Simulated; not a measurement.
The Be1–H2 bond of BeH is stretched (multiplicity 2).


Cores are frozen in the correlated methods.

Run with an electronic-structure code.

FIC-MRCISD+Q on CASSCF(3,5)/cc-pVDZ, total energies (hartree):

```json
[
 {"R (Å)": "1.347", "CASSCF": "-15.174885", "MRCISD": "-15.187353", "weight c² of the reference": "0.98908"},
 {"R (Å)": "2.358", "CASSCF": "-15.109941", "MRCISD": "-15.123182", "weight c² of the reference": "0.97506"},
 {"R (Å)": "5.390", "CASSCF": "-15.114607", "MRCISD": "-15.116164", "weight c² of the reference": "0.99837"}
]
```

Task: Add the Davidson correction (E_MRCISD − E_CASSCF)(1 − c²)/c² and give the energies above the first point at the three levels.

Result: 
Corrections (hartree): -0.000138, -0.000339, -0.000003. Above the first point (kcal/mol):
- R = 2.358 Å: CASSCF 40.8, MRCISD 40.3, with the correction 40.1
- R = 5.390 Å: CASSCF 37.8, MRCISD 44.7, with the correction 44.8
